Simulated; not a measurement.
Tetradymite Sb₂Te₃, treated with PBEsol (plane waves, PAW).

Rigid layers of the crystal as relaxed at this level are moved apart or together:

```csv
run,layer repeat (Å),energy against free layers (meV/Å²),gap on the mesh (eV)
1,9.8533,-11.98,0.142
2,10.003,-12.13,0.085
3,10.153,-11.56,0.000
4,10.353,-10.21,0.138
5,10.653,-7.76,0.325
6,11.153,-4.13,0.446
7,12.153,-0.67,0.549
8,14.153,0.18,0.625
```

The lowest energy of these points lies at a layer repeat of 10.00 Å. The slightly positive energy at the widest repeat is no sign that distant layers repel each other: the layers are held in the shape they have in the crystal, and forces of about 0.15 eV/Å are left on their outer atoms there.

Spin–orbit coupling is not included. The gaps are read only at the points of a 10×10×10 k-mesh, so bands that cross between these points can show a gap where there is none. The small gaps at the shortest repeats, on the far side of the closing at 10.153 Å, are therefore no proof of an insulator.

Note: the cell comes from a level without a dispersion term, which matters for the spacing of layers, chains or molecules.
